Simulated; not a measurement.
A run for the program: R-CCSD(T)/aug-cc-pVDZ on NH3 (SMILES N) with ghost functions.

Input:
```yaml
crystal:
  periodic: [false, false, false]
  atoms:
    - {symbol: N, position_ang: [-0.15989024, 0.18569666, -0.16589829]}
    - {symbol: H, position_ang: [-0.38509107, 0.33453743, -1.14295921]}
    - {symbol: H, position_ang: [0.76478673, 0.56906909, -0.00636693]}
    - {symbol: H, position_ang: [-0.09523295, -0.81509797, -0.01874501]}
basis:
  gaussian:
    orbitals: aug-cc-pVDZ
    ghost_atoms:
      - {symbol: N, position_ang: [0.47634349, -0.33808229, 2.94851102]}
      - {symbol: N, position_ang: [-0.23219679, 0.12894808, 3.63361178]}
magnetization: {spin_polarized: false}
correlation: {method: ccsd_t, electrons: outside_noble_gas}
scf: {lower_state_search: off}
```

Program output:

```
WARN dft: RAYON_NUM_THREADS=2 ignored (pool sized by the plan → 2); use --threads N
Functional definition: HF
these checks for a lower state are left out or cut short: stability, starts, cluster_reference, orbital_swaps, neighbouring_geometries, increment
integrals: 0.09 GiB planned
732 factors; integrals over basis functions are off by at most 9.3e-4 eV
mean field: 0.12 GiB planned
mean field evaluation 1: about -1527.4403 eV, gradient 3.1e1 eV
mean field evaluation 2: about -1527.4400 eV, gradient 3.1e1 eV
mean field evaluation 4: about -1529.4167 eV, gradient 1.6e0 eV
mean field evaluation 8: about -1529.4284 eV, gradient 6.5e-4 eV
mean field -1529.42838830 eV, -56.2054565863 hartree, gradient 2.6e-6 eV, S^2 0.000000; 0 other end points of the search recorded, 0 dependent functions left out
1 core orbitals not correlated
reference -1529.42838830 eV, -56.2054565863 hartree; 4, 4 occupied and 91, 91 virtual orbitals, 732 factors
second order -5.43156560 eV of doubles, -0.00000000 eV of singles
coupled cluster: 0.34 GiB planned
cycle   1  -5.68962257 eV  change   -2.6e-1 eV  update   4.4e-2
cycle   2  -5.81521086 eV  change   -1.3e-1 eV  update   1.3e-2
cycle   3  -5.84075834 eV  change   -2.6e-2 eV  update   5.5e-3
cycle   4  -5.84004074 eV  change    7.2e-4 eV  update   1.3e-3
cycle   5  -5.83998231 eV  change    5.8e-5 eV  update   4.9e-4
cycle   6  -5.83999494 eV  change   -1.3e-5 eV  update   1.5e-4
cycle   7  -5.83995446 eV  change    4.0e-5 eV  update   6.1e-5
cycle   8  -5.83994335 eV  change    1.1e-5 eV  update   2.6e-5
cycle   9  -5.83994298 eV  change    3.7e-7 eV  update   1.0e-5
cycle  10  -5.83994155 eV  change    1.4e-6 eV  update   3.5e-6
perturbative correction -0.14925830 eV, -0.0054851413 hartree
Total energy: -1535.41758815 eV, -56.4255556213 hartree
Checks for a lower state left out: stability, starts, cluster_reference, orbital_swaps, neighbouring_geometries, increment
```

Self-consistency was reached.

Cost: very roughly 2.4 core-seconds.
